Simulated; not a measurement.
C$_{4}$H$_{4}$O (`C=C1C=C1O`), relaxed with RKS PBE-D4/def2-SVP from a rough embedded geometry. The force threshold is 0.03 eV/Å; the program also tests the step.

Total charge 0; spin multiplicity 1.

Start:

```xyz
9

C    -0.744    0.913   -1.023
C    -0.260   -0.012   -0.254
C    -0.219   -1.361    0.100
C     0.570   -0.522    0.657
O     1.406   -0.180    1.621
H    -0.411    2.004   -0.831
H    -1.464    0.767   -1.780
H    -0.464   -2.379   -0.073
H     1.586    0.770    1.583
```

```
        step  energy (eV)  largest force (eV/Å)  largest move (Å)
           1   -6244.1843                 3.953             0.000
           2   -6244.7660                 1.710             0.082
           3   -6244.8749                 0.411             0.072
4 (rejected)   -6244.8731                 0.540             0.114
           5   -6244.9000                 0.101             0.055
           6   -6244.9011                 0.196             0.024
7 (rejected)   -6244.9004                 0.048             0.033
           8   -6244.9017                 0.046             0.014
           9   -6244.9020                 0.003             0.009
```

End:

```xyz
9

C    -0.794    0.997   -1.073
C    -0.279    0.016   -0.311
C    -0.160   -1.389    0.097
C     0.580   -0.476    0.734
O     1.480   -0.251    1.684
H    -0.481    2.042   -0.935
H    -1.539    0.776   -1.851
H    -0.477   -2.425   -0.048
H     1.669    0.708    1.704
```

Run time 11 s (2 threads of an Arm Neoverse V2 on a shared host); peak host memory 0.16 GiB.
